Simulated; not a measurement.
Input file:

```yaml
crystal:
  periodic: [false, false, false]
  atoms:
    - {symbol: H, position_ang: [-2.718089, 0.054876, 0.000000]}
    - {symbol: H, position_ang: [-1.699089, 0.054876, 0.000000]}
    - {symbol: Si, position_ang: [0.106911, 0.054876, 0.000000]}
    - {symbol: H, position_ang: [0.719091, -0.819409, 1.090012]}
    - {symbol: H, position_ang: [0.719091, -0.819409, -1.090012]}
basis:
  gaussian: {orbitals: STO-3G, point_charges: [{charge: 0.50, position_ang: [4.157, -0.802, 0.309]}]}
magnetization: {spin_polarized: false, initial_magnetization: 6}
hamiltonian: {xc: {name: PBE}}
correlation: {method: ccsdt_q, electrons: outside_noble_gas}
scf: {lower_state_search: off}
output: {forces: true}
```

```sh
$ dft run in.yaml --threads 1 --pin off --events-out ev --progress --plain --max-ram 2393MiB
```

How does this run end?

Converged. The settings were drawn as a stress test.
```
these checks for a lower state are left out or cut short: starts, cluster_reference, orbital_swaps, neighbouring_geometries, increment
198 factors; integrals over basis functions are off by at most 3.2e-8 eV
mean field evaluation 1: about -7815.0297 eV, gradient 6.7e0 eV
mean field evaluation 2: about -7815.0071 eV, gradient 6.7e0 eV
mean field evaluation 4: about -7814.2371 eV, gradient 8.6e0 eV
mean field evaluation 8: about -7816.0396 eV, gradient 5.6e-2 eV
mean field -7816.03983619 eV, -287.2341660778 hartree, gradient 1.3e-6 eV, S^2 12.000000; 0 other end points of the search recorded, 0 dependent functions left out
5 core orbitals not correlated: weight in the atoms' cores, before any rotation towards them, 0.999 or more for the frozen orbitals, at most 0.000 for the correlated occupied ones
reference -7805.52682649 eV, -286.8478200972 hartree; 7, 1 occupied and 1, 7 virtual orbitals, 198 factors
second order -0.40979804 eV of doubles, -0.32065093 eV of singles
cycle   1  -1.05789942 eV  change   -3.2e-1 eV  update   8.2e-2
cycle   2  -1.36143055 eV  change   -3.0e-1 eV  update   5.2e-2
cycle   3  -1.47107250 eV  change   -1.1e-1 eV  update   2.5e-2
cycle   4  -1.52338182 eV  change   -5.2e-2 eV  update   9.1e-3
cycle   5  -1.51009925 eV  change    1.3e-2 eV  update   6.1e-3
cycle   6  -1.52682557 eV  change   -1.7e-2 eV  update   5.3e-3
cycle   7  -1.52172058 eV  change    5.1e-3 eV  update   5.4e-3
cycle   8  -1.53296880 eV  change   -1.1e-2 eV  update   4.2e-3
cycle   9  -1.53072740 eV  change    2.2e-3 eV  update   2.8e-3
cycle  10  -1.53295634 eV  change   -2.2e-3 eV  update   7.6e-4
cycle  11  -1.53210234 eV  change    8.5e-4 eV  update   2.4e-4
cycle  12  -1.53197813 eV  change    1.2e-4 eV  update   1.0e-4
cycle  13  -1.53198506 eV  change   -6.9e-6 eV  update   3.4e-5
cycle  14  -1.53197970 eV  change    5.4e-6 eV  update   9.3e-6
cycle  15  -1.53197578 eV  change    3.9e-6 eV  update   4.6e-6
cycle  16  -1.53197748 eV  change   -1.7e-6 eV  update   2.0e-6
cycle  17  -1.53197570 eV  change    1.8e-6 eV  update   1.5e-6
cycle  18  -1.53197597 eV  change   -2.7e-7 eV  update   5.4e-7
perturbative correction 0.00000000 eV, 0.0000000000 hartree
the calculation of the forces begins
mean field evaluation 16: about -7805.5268 eV, gradient 8.4e0 eV
Total energy: -7807.05880245 eV, -286.9041191757 hartree
Atom 0 at    -2.718089     0.054876     0.000000 Å, force   -13.577448    -0.155108    -0.000082 eV/Å
Atom 1 at    -1.699089     0.054876     0.000000 Å, force     5.671982     1.335452     0.001286 eV/Å
Atom 2 at     0.106911     0.054876     0.000000 Å, force    -1.983964     9.671665     0.018795 eV/Å
Atom 3 at     0.719091    -0.819409     1.090012 Å, force     4.940171    -5.412533     3.344623 eV/Å
Atom 4 at     0.719091    -0.819409    -1.090012 Å, force     4.945620    -5.431017    -3.367391 eV/Å
Dipole moment:    -0.021965     0.077570    -0.005573 e Å
Checks for a lower state left out: starts, cluster_reference, orbital_swaps, neighbouring_geometries, increment
```

Cost: the CCSDT(Q)/STO-3G run behind this (5 atoms in its input) took 1.6 s on one thread of Intel Xeon 6975P-C. The host was shared, and the program was a development build.
